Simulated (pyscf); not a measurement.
# Substitution at O: HO–SiH₃ (SMILES O[SiH3]) + F–C•(F)–F (SMILES F[C](F)F) → F–C(F)(F)–O–SiH₃ (SMILES FC(F)(F)O[SiH3]) + H• (SMILES [H])

Gas phase, doublet surface, charge 0. Bonds broken: O2–H6. Bonds formed: O2–C8. Optimised with ωB97X-D3(BJ)/def2-SVP in PySCF.

Transition state (Å):

```xyz
10

Si    -2.2115    -0.2691     0.9041
O     -0.9651     0.9142     0.6156
H     -2.0549    -1.2292    -0.2186
H     -3.5569     0.3570     0.8490
H     -1.9896    -0.9642     2.1976
H     -1.2684     1.5607     1.6014
F      0.6522    -0.4812    -0.6792
C      0.0026     0.6683    -0.7559
F      0.8486     1.6724    -0.7323
F     -0.7248     0.7072    -1.8595
```

One imaginary mode, 1725i cm⁻¹; descent along it reached the two sides named.

```
bond   change  reactant side (Å)  saddle  product side
-----  ------  -----------------  ------  ------------
O2–H6  breaks              0.962   1.217           3.2
O2–C8   forms                2.9   1.697         1.333
```

Electronic energies relative to the separated reactants (kcal/mol):

```json
[
 {"level": "ωB97X-D3(BJ)/def2-TZVP", "barrier": "48.1", "reaction energy": "+5.1", "reverse barrier": "43.0"},
 {"level": "PBE/def2-TZVP", "barrier": "36.5", "reaction energy": "+8.5", "reverse barrier": "28.1"},
 {"level": "r²SCAN/def2-TZVP", "barrier": "39.7", "reaction energy": "+8.3", "reverse barrier": "31.4"},
 {"level": "B3LYP-D3(BJ)/def2-TZVP", "barrier": "43.6", "reaction energy": "+9.8", "reverse barrier": "33.8"},
 {"level": "PBE0-D3(BJ)/def2-TZVP", "barrier": "43.0", "reaction energy": "+5.8", "reverse barrier": "37.2"},
 {"level": "M06-2X/def2-TZVP", "barrier": "45.5", "reaction energy": "+3.5", "reverse barrier": "42.0"},
 {"level": "ωB97M-D3(BJ)/def2-TZVP", "barrier": "45.9", "reaction energy": "+5.2", "reverse barrier": "40.7"},
 {"level": "HF/def2-TZVP", "barrier": "72.7", "reaction energy": "+5.9", "reverse barrier": "66.8"}
]
```

With ωB97M-D3(BJ)/def2-TZVP energies and thermal terms (ideal gas, 1 atm, RRHO with modes under 100 cm⁻¹ raised to 100, one conformer, R ln 2 for chiral ones without a mode under 150 cm⁻¹), in kcal/mol:

| T (K) | ΔH‡ | ΔG‡ | ΔH | ΔG |
|---|---|---|---|---|
| 298 | 42.2 | 53.8 | +2.0 | +6.8 |
| 600 | 43.1 | 65.3 | +3.2 | +11.2 |
| 900 | 44.2 | 76.1 | +4.5 | +14.8 |
| 1200 | 45.2 | 86.6 | +5.8 | +18.1 |

This is the saddle that the search found; another between the same sides may lie lower. The angle at the attacked O is 151°.
